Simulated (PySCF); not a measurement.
# One shape, several levels: CH4O (methanol)

Aim: a comparison of 6 runs (HF/STO-3G, HF/3-21G, B3LYP/6-31G*, B2PLYP/def2-TZVP, wB97M-V/def2-TZVP, SCS-MP2/def2-TZVP) of CH4O (methanol). 

Program for the calculation: PySCF 2.14.0.

1 further run of the same task is left out (set aside as unsound or not needed).

### Step 1. Starting point

CH4O: 6 atoms, total charge 0, spin state singlet. As SMILES, `CO`. The shape is that of a PBE0-D4/def2-TZVP optimisation.

Bond lengths: C1–O2 1.409 Å, C1–H3 1.090 Å, C1–H4 1.097 Å, C1–H5 1.097 Å, O2–H6 0.959 Å. Angles: C1–O2–H6 108.5°, O2–C1–H3 107.0°, O2–C1–H4 112.4°, O2–C1–H5 112.4°, H3–C1–H4 108.1°, H3–C1–H5 108.1°, H4–C1–H5 108.6°.

### Step 2. The energy at HF/STO-3G (run 1)

File job.py:

```python
from pyscf import gto

mol = gto.M(
    atom='''
C       -0.088400      -0.207400      -0.275700
O       -0.165000       0.316500       1.030100
H       -0.864700      -0.968400      -0.360900
H        0.878800      -0.683600      -0.479200
H       -0.272700       0.554400      -1.043400
H        0.512100       0.988500       1.129100
''',
    charge=0,
    max_memory=1860,
    verbose=3,
    basis='sto-3g',
)

myscf = mol.RHF()
myscf.conv_tol = 1e-10
myscf.kernel()
if not myscf.converged:
    myscf = myscf.newton().run(myscf.mo_coeff, myscf.mo_occ)

energy = myscf.e_tot
print('E(%s) = %.9f' % ('HF', energy))
```

Started as:

```
$ OMP_NUM_THREADS=1 python job.py
```

The log of the run:

```text
converged SCF energy = -113.546797110374
E(HF) = -113.546797110
```

It took 1.1 s on 1 thread of Intel Xeon at 2.70GHz, shared host; peak memory 0.12 GiB.

### Step 3. The energy at HF/3-21G (run 2)

File input.py:

```python
# CO
from pyscf import gto, scf

system = gto.Mole()
system.atom = [
    ('C', (-0.088400, -0.207400, -0.275700)),
    ('O', (-0.165000, 0.316500, 1.030100)),
    ('H', (-0.864700, -0.968400, -0.360900)),
    ('H', (0.878800, -0.683600, -0.479200)),
    ('H', (-0.272700, 0.554400, -1.043400)),
    ('H', (0.512100, 0.988500, 1.129100)),
]
system.max_memory = 1860
system.charge = 0
system.verbose = 3
system.basis = '3-21g'
system.build()

myscf = scf.RHF(system)
myscf.conv_tol = 1e-10
myscf.kernel()
if not myscf.converged:
    myscf = myscf.newton().run(myscf.mo_coeff, myscf.mo_occ)

etot = myscf.e_tot
print('E(%s) = %.9f' % ('HF', etot))
```

Started as:

```
$ OMP_NUM_THREADS=1 python input.py
```

The log of the run:

```text
converged SCF energy = -114.39685878282
E(HF) = -114.396858783
```

Wall time 1 s (1 thread of Intel Xeon at 2.70GHz, shared host); peak memory 0.1 GiB.

Runs 3 to 5 aren't shown in full; the table further down has their settings and results.

### Step 4. The energy at SCS-MP2/def2-TZVP (run 6)

File input.py:

```python
from pyscf import gto, scf, mp

mol = gto.M(
    atom='''
C       -0.088400      -0.207400      -0.275700
O       -0.165000       0.316500       1.030100
H       -0.864700      -0.968400      -0.360900
H        0.878800      -0.683600      -0.479200
H       -0.272700       0.554400      -1.043400
H        0.512100       0.988500       1.129100
''',
    charge=0,
    max_memory=1860,
    verbose=3,
    basis='def2-tzvp',
)

myscf = scf.RHF(mol)
myscf.conv_tol = 1e-10
myscf.kernel()
if not myscf.converged:
    myscf = myscf.newton().run(myscf.mo_coeff, myscf.mo_occ)

pt = mp.MP2(myscf, frozen=2).run()
energy = myscf.e_tot + 1.2 * pt.e_corr_os + pt.e_corr_ss / 3
print(f'total energy: {energy:.8f} hartree')
```

Started as:

```
$ OMP_NUM_THREADS=1 python input.py
```

The log of the run:

```text
converged SCF energy = -115.092384756722
E(RMP2) = -115.507544016942  E_corr = -0.415159260220372
E(SCS-RMP2) = -115.506808269789  E_corr = -0.414423513067085
total energy: -115.50680827 hartree
```

Run time: 2.7 s. Hardware: 1 thread of Intel Xeon at 2.70GHz, shared host; peak memory 0.19 GiB.

### Step 5. All runs side by side

```csv
run,level,integration grid,frozen core orbitals,energy (Eh),dipole moment (D) of the reference,HOMO energy (eV),LUMO energy (eV),wall time
1,HF/STO-3G,–,–,-113.546797,1.48,-9.68,16.04,1.1 s
2,HF/3-21G,–,–,-114.396859,2.09,-11.78,7.23,1 s
3,B3LYP/6-31G* (spherical functions),5,–,-115.712025,1.66,-7.17,2.15,9.6 s
4,B2PLYP/def2-TZVP,5,2,-115.676357,1.75,-9.55,1.97,13 s
5,wB97M-V/def2-TZVP,5,–,-115.714418,1.68,-10.36,2.57,62 s
6,SCS-MP2/def2-TZVP,–,2,-115.506808,1.81,-12.23,3.74,2.7 s
```

### Step 6. Summary of results

```
                                          quantity          value
                               run 6: total energy  -115.50681 Eh
       run 6: dipole moment (Hartree–Fock density)         1.81 D
        run 6: HOMO energy (Hartree–Fock orbitals)      -12.23 eV
        run 6: LUMO energy (Hartree–Fock orbitals)        3.74 eV
      run 6: HOMO–LUMO gap (Hartree–Fock orbitals)       15.97 eV
run 6: correlation energy (2 core orbitals frozen)     -414.4 mEh
```

In words: Over runs 1, 2, 3, 4, 5 the dipole moment (its size) runs from 1.48 D (HF/STO-3G) to 2.09 D (HF/3-21G). Over runs 1, 2, 3, 4, 5 the HOMO–LUMO gap runs from 9.33 eV (B3LYP/6-31G*) to 25.72 eV (HF/STO-3G). The two ends differ in method and basis. Totals of different functionals can't be ranked against each other. In run 1 the basis is minimal, so the values are rough. All runs together took 89 s, the longest 62 s.
